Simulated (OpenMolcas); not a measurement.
# C2H3F2 (SMILES [CH2]C(F)F), step by step

Wanted: the energy (ROHF/ANO-R0), then the energy (CASSCF(3,3)/ANO-R1), then an energy scan (CASPT2(3,3)/ANO-R1), then the energy along one coordinate (SC-NEVPT2(3,3)/ANO-R1), then the energy along one coordinate (MC-PDFT[tPBE](3,3)/ANO-R1) of C2H3F2. 

Program for the calculation: OpenMolcas 26.06.

**1. The molecule**

C2H3F2: 7 atoms, total charge 0, spin state doublet. SMILES: `[CH2]C(F)F`. The shape is that of a PBE0-D4/def2-TZVP optimisation. This is one conformer, not always the lowest.

Bond lengths: C1–C2 1.473 Å, C2–F3 1.362 Å, C2–F4 1.361 Å, C1–H5 1.081 Å, C1–H6 1.081 Å, C2–H7 1.100 Å. Angles: C1–C2–F3 110.7°, C1–C2–F4 110.7°, F3–C2–F4 107.7°, C1–C2–H7 113.7°, F3–C2–H7 106.8°, F4–C2–H7 106.9°, C2–C1–H5 119.5°, C2–C1–H6 119.4°, H5–C1–H6 120.7°.

**2. A single-point energy at ROHF/ANO-R0 (sfX2C) (run 1)**

File coord.xyz:

```xyz
7

C     -0.468000     0.743100    -0.025100
C      0.348800    -0.483100    -0.009500
F      0.499900    -0.944400     1.262800
F     -0.245800    -1.466400    -0.738900
H     -1.057400     0.978000    -0.899700
H     -0.376000     1.451700     0.785400
H      1.359700    -0.346900    -0.420900
```

File step1.inp:

```
* C2H3F2 Hartree-Fock

&gateway
  coord=coord.xyz
  basis=ANO-R0
  group=NoSym

&seward

&scf
  uhf
  spin=2
  prorbitals=0

&rasscf
  fileorb=$Project.UnaOrb
  spin=2
  nactel=1 0 0
  inactive=16
  ras2=1
  outorbitals=Canonical
  orblisting=Nothing
```

The run is started by

```console
export MOLCAS_MEM=1860
pymolcas step1.inp > step1.log
```

Standard output:

```text
--- Start Module: gateway ---
[...]
--- Stop Module: gateway /rc=_RC_ALL_IS_WELL_ ---
[...]
      Basis functions           23
[...]
--- Start Module: scf ---
[...]
       Convergence after  13 Iterations
[...]
::    Total SCF energy                               -275.9840513612
[...]
      Total spin, S                                     0.5073096510
[...]
--- Stop Module: scf /rc=_RC_ALL_IS_WELL_ ---
--- Start Module: rasscf ---
[...]
      Number of active orbitals                  1
[...]
      Spin quantum number                      0.5
[...]
      Active orbitals                            1
[...]
      Number of CSFs                             1
[...]
      Number of root(s) required                 1
[...]
      Convergence after  7 iterations
[...]
      printout of CI-coefficients larger than  0.05 for root  1
      energy=    -275.980736
      conf/sym  1     Coeff  Weight
             1  u   1.00000 1.00000
      Natural orbitals and occupation numbers for root  1
      sym 1:   1.000000
      ************************************************************************************************************************
      *                                                    Final results                                                     *
[...]
::    RASSCF root number  1 Total energy:   -275.98073629
[...]
      Total electronic charge=   33.000000
      Total            charge=   -0.000000
[...]
      Dipole Moment (debye):
      Origin of the operator (angstrom)=    0.0511   -0.6241    0.1384
                   X=  2.3118E-01               Y=  1.0669E+00               Z= -3.6875E-01           Total=  1.1522E+00
      Quadrupole Moment (debye*angstrom):
[...]
--- Stop Module: rasscf /rc=_RC_ALL_IS_WELL_ ---
[...]
```

Wall time 3.6 s (1 thread of Arm Neoverse V1, shared host); peak memory 0.38 GiB.

**3. A single-point energy at CASSCF(3,3)/ANO-R1 (sfX2C, RICD fitting) (run 2)**

coord.xyz is that of step 2.

File step2.input:

```
* C2H3F2 CASSCF
&GATEWAY
Coord
coord.xyz
Basis
ANO-R0
Group
NoSym
&SEWARD
&RASSCF
FileOrb
$CurrDir/step1.RasOrb
Alter
2
1 9 16
1 18 21
Spin
2
Nactel
3 0 0
Inactive
15
Ras2
3
OrbListing
Nothing
>>> COPY $Project.RunFile RUNFIL1
>>> COPY $Project.RasOrb INPORB
&GATEWAY
Coord
coord.xyz
Basis
ANO-R1
Group
NoSym
RICD
&SEWARD
>>> COPY $Project.RunFile RUNFIL2
&EXPBAS
&RASSCF
FileOrb
$Project.ExpOrb
Spin
2
Nactel
3 0 0
Inactive
15
Ras2
3
OrbListing
Nothing
OrbAppear
Compact
```

The run is started by

```console
export MOLCAS_MEM=1860
pymolcas step2.input > step2.log
```

Standard output:

```text
--- Start Module: gateway ---
[...]
--- Stop Module: gateway /rc=_RC_ALL_IS_WELL_ ---
[...]
      Basis functions           23
[...]
      Number of active orbitals                  3
[...]
      Spin quantum number                      0.5
[...]
      Active orbitals                            3
[...]
      Number of CSFs                             8
[...]
      Number of root(s) required                 1
[...]
      Convergence after 16 iterations
[...]
      printout of CI-coefficients larger than  0.05 for root  1
      energy=    -276.005379
      conf/sym  111     Coeff  Weight
             1  2u0   0.99230 0.98466
             8  0u2   0.12121 0.01469
      Natural orbitals and occupation numbers for root  1
      sym 1:   1.969639   1.000080   0.030281
      ************************************************************************************************************************
      *                                                    Final results                                                     *
[...]
::    RASSCF root number  1 Total energy:   -276.00537886
[...]
      Basis functions           71
[...]
--- Start Module: expbas ---
[...]
--- Stop Module: expbas /rc=_RC_ALL_IS_WELL_ ---
--- Start Module: rasscf ---
[...]
      Convergence after 18 iterations
[...]
      Natural orbitals and occupation numbers for root  1
      sym 1:   1.978262   1.000111   0.021627
      ************************************************************************************************************************
      *                                                    Final results                                                     *
[...]
::    RASSCF root number  1 Total energy:   -276.63364352
[...]
      Total electronic charge=   33.000000
      Total            charge=   -0.000000
[...]
      Dipole Moment (debye):
      Origin of the operator (angstrom)=    0.0511   -0.6241    0.1384
                   X=  5.0404E-01               Y=  2.2783E+00               Z= -6.5195E-01           Total=  2.4228E+00
      Quadrupole Moment (debye*angstrom):
[...]
--- Stop Module: rasscf /rc=_RC_ALL_IS_WELL_ ---
[...]
```

Wall time 8.1 s (1 thread of Arm Neoverse V1, shared host); peak memory 0.38 GiB.

**4. The energy along one coordinate at CASPT2(3,3)/ANO-R1 (sfX2C, RICD fitting, ipea shift 0.25 Eh, pt2 variant SS) (run 3)**

File step3.inp:

```
>>> COPY $CurrDir/step2.RasOrb $Project.RasOrb
>>> ForEach K in (1, 2, 3, 4, 5, 6, 7, 8, 9)

&GATEWAY
 COORD
 $CurrDir/point$K.xyz
 BASIS
 ANO-R1
 GROUP
 NoSym
 RICD

&SEWARD

&RASSCF
 FILEORB
 $Project.RasOrb
 SPIN
 2
 NACTEL
 3 0 0
 INACTIVE
 15
 RAS2
 3
 ORBLISTING
 Nothing
 ORBAPPEAR
 Compact

&CASPT2
 IMAGINARY
 0.2
 FROZEN
 4
>>> EndDo
```

The run is started by

```console
export MOLCAS_MEM=1860
pymolcas step3.inp > step3.log
```

Standard output:

```text
[...]
      Basis functions           71
[...]
      Number of active orbitals                  3
[...]
      Spin quantum number                      0.5
[...]
      Active orbitals                            3
[...]
      Number of CSFs                             8
[...]
      Number of root(s) required                 1
[...]
      Convergence after 12 iterations
[...]
      printout of CI-coefficients larger than  0.05 for root  1
      energy=    -276.615956
      conf/sym  111     Coeff  Weight
             1  2u0   0.99679 0.99359
             8  0u2   0.07941 0.00631
      Natural orbitals and occupation numbers for root  1
      sym 1:   1.987215   1.000036   0.012749
      ************************************************************************************************************************
      *                                                    Final results                                                     *
[...]
::    RASSCF root number  1 Total energy:   -276.61595551
[...]
      E2 (Variational):          -0.6168178607
[...]
::    CASPT2 Root  1     Total energy:   -277.23277337
[...]
      Convergence after 12 iterations
[...]
      Natural orbitals and occupation numbers for root  1
      sym 1:   1.978240   1.000112   0.021649
      ************************************************************************************************************************
      *                                                    Final results                                                     *
[...]
      Convergence after 19 iterations
[...]
      Natural orbitals and occupation numbers for root  1
      sym 1:   1.665642   1.003403   0.330955
      ************************************************************************************************************************
      *                                                    Final results                                                     *
[...]
      Convergence after 21 iterations
[...]
      Natural orbitals and occupation numbers for root  1
      sym 1:   1.703575   0.998704   0.297721
      ************************************************************************************************************************
      *                                                    Final results                                                     *
[...]
      Convergence after 21 iterations
[...]
::    RASSCF root number  1 Total energy:   -276.50678043
[...]
::    CASPT2 Root  1     Total energy:   -277.08398356
[...]
      Convergence after 24 iterations
[...]
::    RASSCF root number  1 Total energy:   -276.50688588
[...]
      E2 (Variational):          -0.5762925611
[...]
::    CASPT2 Root  1     Total energy:   -277.08317844
[...]
```

Wall time 50 s (1 thread of Arm Neoverse V1, shared host); peak memory 0.086 GiB.

The scan, from its lowest point:

```tsv
F3–C2 (Å)	energy (kJ/mol)
1.226	40.3
1.362	0.0
1.498	34.6
1.702	135.2
1.975	273.8
2.315	391.4
2.724	428.3
3.268	431.0
4.085	433.1
```

**5. The energy along one coordinate at SC-NEVPT2(3,3)/ANO-R1 (sfX2C, RICD fitting, pt2 variant SC-NEVPT2) (run 4)**

File step4.input:

```
* C2H3F2 NEVPT2
>>> EXPORT MOLCAS_PRINT=2
>>> COPY $CurrDir/step2.RasOrb $Project.RasOrb
>>> ForEach K in (1, 2, 3, 4, 5, 6, 7, 8, 9)

&GATEWAY
  Coord = $CurrDir/point$K.xyz
  Basis = ANO-R1
  Group = NoSym
  RICD

&SEWARD

&RASSCF
  FileOrb = $Project.RasOrb
  Spin = 2
  Nactel = 3 0 0
  Inactive = 15
  Ras2 = 3
  OrbListing = Nothing
  OrbAppear = Compact

&CASPT2
  SC-NEVPT2
  Frozen = 4
>>> EndDo
```

The run is started by

```console
export MOLCAS_MEM=1860
pymolcas step4.input > step4.log
```

Standard output:

```text
[...]
      Basis functions           71
[...]
      Number of active orbitals                  3
[...]
      Spin quantum number                      0.5
[...]
      Active orbitals                            3
[...]
      Number of CSFs                             8
[...]
      Number of root(s) required                 1
[...]
      Convergence after 12 iterations
[...]
      printout of CI-coefficients larger than  0.05 for root  1
      energy=    -276.615956
      conf/sym  111     Coeff  Weight
             1  2u0   0.99679 0.99359
             8  0u2   0.07941 0.00631
      Natural orbitals and occupation numbers for root  1
      sym 1:   1.987215   1.000036   0.012749
      ************************************************************************************************************************
      *                                                    Final results                                                     *
[...]
::    RASSCF root number  1 Total energy:   -276.61595551
[...]
      E2 (Variational):          -0.6133893039
[...]
::    SC-NEVPT2 Root  1     Total energy:   -277.22810449
[...]
      Convergence after 12 iterations
[...]
      Natural orbitals and occupation numbers for root  1
      sym 1:   1.978240   1.000112   0.021649
      ************************************************************************************************************************
      *                                                    Final results                                                     *
[...]
      Convergence after 19 iterations
[...]
      Natural orbitals and occupation numbers for root  1
      sym 1:   1.665642   1.003403   0.330955
      ************************************************************************************************************************
      *                                                    Final results                                                     *
[...]
      Convergence after 21 iterations
[...]
      Natural orbitals and occupation numbers for root  1
      sym 1:   1.703575   0.998704   0.297721
      ************************************************************************************************************************
      *                                                    Final results                                                     *
[...]
      Convergence after 21 iterations
[...]
::    RASSCF root number  1 Total energy:   -276.50678043
[...]
::    SC-NEVPT2 Root  1     Total energy:   -277.07911317
[...]
      Convergence after 24 iterations
[...]
::    RASSCF root number  1 Total energy:   -276.50688588
[...]
      Reference weight:           0.86801
[...]
::    SC-NEVPT2 Root  1     Total energy:   -277.07839487
[...]
```

It took 47 s on 1 thread of Arm Neoverse V1, shared host; peak memory 0.086 GiB.

The scan, from its lowest point:

```tsv
F3–C2 (Å)	energy (kJ/mol)
1.226	46.3
1.362	0.0
1.498	30.9
1.702	130.9
1.975	274.9
2.315	399.9
2.724	435.4
3.268	437.5
4.085	439.4
```

**6. The energy along one coordinate at MC-PDFT[tPBE](3,3)/ANO-R1 (sfX2C, RICD fitting) (run 5)**

File step5.input:

```
* C2H3F2 MC-PDFT
>>> COPY $CurrDir/step2.RasOrb $Project.RasOrb
>>> ForEach K in (1, 2, 3, 4, 5, 6, 7, 8, 9)

&GATEWAY
  COORD = $CurrDir/point$K.xyz
  BASIS = ANO-R1
  GROUP = NoSym
  RICD

&SEWARD

&RASSCF
  FILEORB = $Project.RasOrb
  SPIN = 2
  NACTEL = 3 0 0
  INACTIVE = 15
  RAS2 = 3
  ORBLISTING = Nothing
  ORBAPPEAR = Compact

&MCPDFT
  KSDFT = T:PBE
>>> EndDo
```

The run is started by

```console
export MOLCAS_MEM=1860
pymolcas step5.input > step5.log
```

Standard output:

```text
[...]
      Basis functions           71
[...]
      Number of active orbitals                  3
[...]
      Spin quantum number                      0.5
[...]
      Active orbitals                            3
[...]
      Number of CSFs                             8
[...]
      Number of root(s) required                 1
[...]
      Convergence after 12 iterations
[...]
      printout of CI-coefficients larger than  0.05 for root  1
      energy=    -276.615956
      conf/sym  111     Coeff  Weight
             1  2u0   0.99679 0.99359
             8  0u2   0.07941 0.00631
      Natural orbitals and occupation numbers for root  1
      sym 1:   1.987215   1.000036   0.012749
      ************************************************************************************************************************
      *                                                    Final results                                                     *
[...]
::    RASSCF root number  1 Total energy:   -276.61595551
[...]
::    MCPDFT root number  1 Total energy:   -277.57661807
[...]
      Convergence after 12 iterations
[...]
      Natural orbitals and occupation numbers for root  1
      sym 1:   1.978240   1.000112   0.021649
      ************************************************************************************************************************
      *                                                    Final results                                                     *
[...]
      Convergence after 19 iterations
[...]
      Natural orbitals and occupation numbers for root  1
      sym 1:   1.665642   1.003403   0.330955
      ************************************************************************************************************************
      *                                                    Final results                                                     *
[...]
      Convergence after 21 iterations
[...]
      Natural orbitals and occupation numbers for root  1
      sym 1:   1.703575   0.998704   0.297721
      ************************************************************************************************************************
      *                                                    Final results                                                     *
[...]
      Convergence after 21 iterations
[...]
::    RASSCF root number  1 Total energy:   -276.50678043
[...]
::    MCPDFT root number  1 Total energy:   -277.42428011
[...]
      Convergence after 24 iterations
[...]
::    RASSCF root number  1 Total energy:   -276.50688588
[...]
      Total electronic charge=   33.000000
      Total            charge=   -0.000000
[...]
::    MCPDFT root number  1 Total energy:   -277.42353965
[...]
```

Run time: 53 s. Hardware: 1 thread of Arm Neoverse V1, shared host; peak memory 0.086 GiB.

The scan, from its lowest point:

```tsv
F3–C2 (Å)	energy (kJ/mol)
1.226	46.0
1.362	0.0
1.498	25.3
1.702	110.8
1.975	239.6
2.315	381.8
2.724	441.5
3.268	446.0
4.085	447.9
```

**7. Results**

| quantity | value |
| --- | --- |
| run 1, ROHF/ANO-R0: total energy | -275.98074 Eh |
| run 1, ROHF/ANO-R0: dipole moment | 1.15 D |
| run 2, CASSCF(3,3)/ANO-R1: total energy | -276.63364 Eh |
| run 2, CASSCF(3,3)/ANO-R1: dipole moment (CASSCF density) | 2.42 D |
| run 3, CASPT2(3,3)/ANO-R1: lowest energy of the scan | -277.24814 Eh |
| run 4, SC-NEVPT2(3,3)/ANO-R1: lowest energy of the scan | -277.24575 Eh |
| run 5, MC-PDFT[tPBE](3,3)/ANO-R1: lowest energy of the scan | -277.59414 Eh |

What this shows: Mulliken charges (run 1, ROHF/ANO-R0) run from -0.57 on C1 to +0.29 on H5; they depend strongly on the basis. The run (run 3, CASPT2(3,3)/ANO-R1) may have ended on a state above the lowest. The run (run 4, SC-NEVPT2(3,3)/ANO-R1) may have ended on a state above the lowest. The run (run 5, MC-PDFT[tPBE](3,3)/ANO-R1) may have ended on a state above the lowest.
